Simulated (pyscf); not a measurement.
PySCF, gas phase, ωB97X-D3(BJ)/def2-SVP geometries.

**Question.** Estimate by transition-state theory the rate constant of H₂N–Mo(=O)(Cl)(Cl)–Cl + hydrogen (H₂) → O=MoH(Cl)(Cl)–Cl + ammonia (NH₃) (singlet surface; Mo–N, H–H broken, H–Mo, H–N formed) at 1200 K, with ωB97M-D3(BJ)/def2-TZVP energies (ideal gas, 1 atm, RRHO with modes under 100 cm⁻¹ raised to 100, one conformer, R ln 2 for chiral ones without a mode under 150 cm⁻¹; no tunnelling).

**Answer.** The electronic barrier is 30.5 kcal/mol and the thermal terms add +37.1, so ΔG‡ = 67.6 kcal/mol. With k_BT/h = 2.50e+13 s⁻¹ and RT = 2.385 kcal/mol, and a volume of 1.64e-19 cm³ per molecule at 1 atm, k = 2.0e-18 cm³ molecule⁻¹ s⁻¹. Wigner's tunnelling factor for 1428i cm⁻¹ would be 1.12. A shift of 1 kcal/mol in the barrier changes k by a factor 1.5. On the product side the descent ends in an adduct with a Mo–N contact, 5.2 kcal/mol under the separated species and 34.3 kcal/mol under the saddle at ωB97X-D3(BJ)/def2-TZVP. What is counted as broken (Mo–N) persists as a longer contact in the product adduct; parting that adduct is a step of its own. At the saddle there is also a short H–Mo contact that neither side keeps. O=MoH(Cl)(Cl)–Cl lies 18.4 kcal/mol over its isomer HO–Mo(Cl)(Cl)–Cl [triplet] (electronic energy, ωB97M-D3(BJ)/def2-TZVP). This is the saddle that the search found; another between the same sides may lie lower. Elements past Kr carry the def2 core potentials, without spin-orbit coupling.
